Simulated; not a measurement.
Born–Oppenheimer molecular dynamics of CH2O2 + H4N (10 atoms, charge 1, multiplicity 1). It starts from a relaxed structure.

All numbers below come from an electronic-structure code, RKS PBE0-D4/6-31G*.

```
ensemble                      : NVE (velocity Verlet)
time step                     : 0.5 fs
steps asked                   : 300
starting velocities drawn for : 1000 K
seed                          : 210996
```

Frames 0.5 fs apart, positions in Å, forces in eV/Å.

Velocities at 5.0 fs (Å/ps):

```
N -0.49 -0.88 5.76
H 6.10 17.82 8.93
H 4.76 -23.08 -17.54
H -1.64 -5.56 12.37
H -7.20 -11.87 -6.70
O -1.33 -4.57 3.90
C 5.88 7.87 -1.94
O -1.44 0.76 -9.00
H 18.63 13.17 37.01
H -40.02 -11.51 -10.04
```

```xyz
10
Properties=species:S:1:pos:R:3:forces:R:3 time_fs=5.0 energy_less_start_eV=0.566 T=457
N 0.142 -0.059 -1.946 -0.44 0.99 0.50
H 1.118 0.241 -2.102 -0.47 -0.27 -0.87
H -0.142 -0.938 -2.435 0.77 0.33 1.07
H -0.542 0.630 -2.272 0.50 0.38 -0.48
H 0.086 0.093 -0.855 -0.42 -1.62 -0.44
O -0.037 0.139 2.926 0.32 0.29 -1.37
C -0.368 -0.102 1.630 -1.19 -0.52 3.67
O 0.228 0.190 0.645 1.96 1.24 -1.59
H 0.792 0.684 3.141 -1.32 -0.98 -1.12
H -1.328 -0.651 1.557 0.28 0.17 0.63
10
Properties=species:S:1:pos:R:3:forces:R:3 time_fs=5.5 energy_less_start_eV=0.634 T=393
N 0.142 -0.060 -1.943 -0.30 0.57 0.11
H 1.120 0.249 -2.099 -0.65 -0.34 -0.82
H -0.139 -0.949 -2.442 0.87 0.74 1.27
H -0.542 0.627 -2.267 0.41 0.42 -0.52
H 0.082 0.085 -0.859 -0.40 -1.59 -0.31
O -0.038 0.137 2.928 0.70 0.56 -1.29
C -0.366 -0.098 1.629 -1.77 -0.87 3.53
O 0.228 0.190 0.640 1.92 1.22 -1.40
H 0.800 0.690 3.158 -1.69 -1.23 -1.27
H -1.347 -0.657 1.553 0.91 0.52 0.69
10
Properties=species:S:1:pos:R:3:forces:R:3 time_fs=6.0 energy_less_start_eV=0.689 T=341
N 0.142 -0.060 -1.940 -0.17 0.25 -0.26
H 1.121 0.257 -2.097 -0.78 -0.40 -0.76
H -0.134 -0.958 -2.447 0.92 1.05 1.40
H -0.542 0.626 -2.263 0.33 0.45 -0.55
H 0.077 0.073 -0.864 -0.37 -1.53 -0.15
O -0.038 0.135 2.929 0.91 0.71 -1.24
C -0.363 -0.094 1.630 -2.15 -1.11 3.31
O 0.228 0.191 0.636 1.82 1.16 -1.12
H 0.804 0.692 3.172 -1.90 -1.37 -1.37
H -1.365 -0.661 1.550 1.38 0.79 0.73
10
Properties=species:S:1:pos:R:3:forces:R:3 time_fs=6.5 energy_less_start_eV=0.712 T=319
N 0.141 -0.060 -1.937 -0.06 0.01 -0.59
H 1.120 0.264 -2.098 -0.84 -0.44 -0.68
H -0.126 -0.965 -2.448 0.92 1.24 1.45
H -0.540 0.626 -2.259 0.25 0.45 -0.56
H 0.071 0.058 -0.869 -0.33 -1.43 0.03
O -0.039 0.133 2.931 0.97 0.78 -1.22
C -0.361 -0.091 1.630 -2.37 -1.25 3.00
O 0.227 0.192 0.631 1.66 1.08 -0.77
H 0.803 0.692 3.183 -1.94 -1.41 -1.42
H -1.379 -0.664 1.549 1.73 0.97 0.75
10
Properties=species:S:1:pos:R:3:forces:R:3 time_fs=7.0 energy_less_start_eV=0.694 T=336
N 0.141 -0.060 -1.934 0.01 -0.12 -0.88
H 1.117 0.270 -2.099 -0.83 -0.46 -0.59
H -0.116 -0.969 -2.446 0.87 1.31 1.41
H -0.538 0.627 -2.258 0.18 0.42 -0.54
H 0.064 0.039 -0.874 -0.29 -1.30 0.22
O -0.039 0.131 2.932 0.90 0.75 -1.24
C -0.359 -0.088 1.632 -2.44 -1.32 2.63
O 0.228 0.193 0.625 1.46 0.98 -0.35
H 0.798 0.687 3.190 -1.82 -1.34 -1.41
H -1.389 -0.664 1.550 1.95 1.09 0.76
10
Properties=species:S:1:pos:R:3:forces:R:3 time_fs=7.5 energy_less_start_eV=0.636 T=391
N 0.141 -0.061 -1.932 0.03 -0.16 -1.11
H 1.113 0.275 -2.103 -0.75 -0.45 -0.50
H -0.104 -0.970 -2.440 0.78 1.25 1.29
H -0.535 0.628 -2.257 0.12 0.36 -0.50
H 0.057 0.017 -0.878 -0.24 -1.14 0.39
O -0.039 0.129 2.933 0.68 0.62 -1.29
C -0.358 -0.085 1.634 -2.38 -1.32 2.21
O 0.228 0.194 0.620 1.24 0.86 0.11
H 0.788 0.680 3.195 -1.55 -1.16 -1.34
H -1.394 -0.661 1.553 2.06 1.15 0.74
10
Properties=species:S:1:pos:R:3:forces:R:3 time_fs=8.0 energy_less_start_eV=0.551 T=473
N 0.140 -0.061 -1.929 0.01 -0.09 -1.25
H 1.106 0.278 -2.107 -0.60 -0.42 -0.40
H -0.091 -0.967 -2.431 0.65 1.08 1.08
H -0.532 0.631 -2.258 0.08 0.27 -0.44
H 0.049 -0.007 -0.881 -0.18 -0.96 0.54
O -0.039 0.127 2.934 0.30 0.38 -1.40
C -0.358 -0.082 1.636 -2.22 -1.27 1.75
O 0.229 0.195 0.615 1.00 0.73 0.60
H 0.774 0.670 3.195 -1.10 -0.87 -1.21
H -1.395 -0.656 1.558 2.07 1.14 0.71
10
Properties=species:S:1:pos:R:3:forces:R:3 time_fs=8.5 energy_less_start_eV=0.458 T=561
N 0.140 -0.061 -1.927 -0.06 0.08 -1.27
H 1.098 0.281 -2.113 -0.40 -0.36 -0.29
H -0.075 -0.963 -2.420 0.49 0.78 0.79
H -0.529 0.634 -2.260 0.05 0.16 -0.36
H 0.040 -0.034 -0.884 -0.11 -0.75 0.65
O -0.039 0.126 2.935 -0.25 0.04 -1.56
C -0.358 -0.080 1.639 -1.96 -1.16 1.29
O 0.230 0.196 0.610 0.74 0.60 1.09
H 0.758 0.658 3.193 -0.47 -0.46 -1.01
H -1.390 -0.648 1.564 1.96 1.08 0.67
10
Properties=species:S:1:pos:R:3:forces:R:3 time_fs=9.0 energy_less_start_eV=0.382 T=633
N 0.139 -0.062 -1.925 -0.16 0.35 -1.15
H 1.089 0.282 -2.119 -0.14 -0.28 -0.19
H -0.059 -0.956 -2.406 0.30 0.36 0.42
H -0.526 0.638 -2.263 0.03 0.03 -0.27
H 0.032 -0.063 -0.884 -0.04 -0.52 0.68
O -0.039 0.124 2.935 -0.95 -0.42 -1.76
C -0.358 -0.077 1.642 -1.60 -1.00 0.83
O 0.231 0.198 0.605 0.50 0.46 1.57
H 0.741 0.644 3.189 0.33 0.07 -0.73
H -1.381 -0.637 1.571 1.75 0.95 0.60
10
Properties=species:S:1:pos:R:3:forces:R:3 time_fs=9.5 energy_less_start_eV=0.345 T=668
N 0.139 -0.062 -1.923 -0.28 0.69 -0.90
H 1.079 0.284 -2.126 0.13 -0.19 -0.08
H -0.042 -0.948 -2.392 0.10 -0.16 -0.01
H -0.523 0.642 -2.266 0.00 -0.10 -0.18
H 0.023 -0.093 -0.883 0.04 -0.27 0.65
O -0.039 0.122 2.936 -1.75 -0.93 -1.99
C -0.358 -0.075 1.645 -1.13 -0.79 0.39
O 0.232 0.199 0.601 0.26 0.33 2.03
H 0.724 0.631 3.183 1.23 0.66 -0.42
H -1.368 -0.625 1.581 1.40 0.76 0.51
10
Properties=species:S:1:pos:R:3:forces:R:3 time_fs=10.0 energy_less_start_eV=0.354 T=660
N 0.139 -0.062 -1.921 -0.41 1.05 -0.55
H 1.070 0.284 -2.133 0.41 -0.09 0.02
H -0.024 -0.941 -2.378 -0.10 -0.71 -0.46
H -0.520 0.645 -2.270 -0.03 -0.24 -0.08
H 0.014 -0.124 -0.881 0.13 -0.01 0.55
O -0.040 0.120 2.935 -2.49 -1.40 -2.18
C -0.359 -0.073 1.648 -0.55 -0.51 -0.03
O 0.233 0.201 0.596 0.03 0.20 2.44
H 0.711 0.620 3.175 2.10 1.23 -0.12
H -1.351 -0.610 1.591 0.91 0.48 0.41
10
Properties=species:S:1:pos:R:3:forces:R:3 time_fs=10.5 energy_less_start_eV=0.399 T=618
N 0.138 -0.062 -1.920 -0.52 1.35 -0.17
H 1.062 0.284 -2.140 0.66 0.00 0.12
H -0.007 -0.936 -2.364 -0.28 -1.23 -0.89
H -0.516 0.648 -2.274 -0.07 -0.36 0.00
H 0.006 -0.154 -0.877 0.22 0.28 0.40
O -0.041 0.118 2.935 -2.99 -1.71 -2.26
C -0.360 -0.072 1.651 0.15 -0.17 -0.41
O 0.234 0.203 0.592 -0.18 0.07 2.81
H 0.702 0.611 3.168 2.74 1.64 0.11
H -1.332 -0.594 1.603 0.28 0.13 0.29
```

Of the whole run (150 fs, mean temperature of the second half 502 K): The conserved energy stayed within 0.87 meV per atom of its start (net change 0.54 meV per atom), so the integration is sound. The temperature averaged 0.50 of the 1000 K drawn at the start: a run that starts near a minimum puts about half its kinetic energy into the potential. A run of 0.15 ps of so small a system gives no equilibrium averages. Limits of this set-up: the dipole of an ion depends on the origin.

The run took 7.1 min on 1 thread of Arm Neoverse V2 (shared host), peak memory 0.12 GiB.
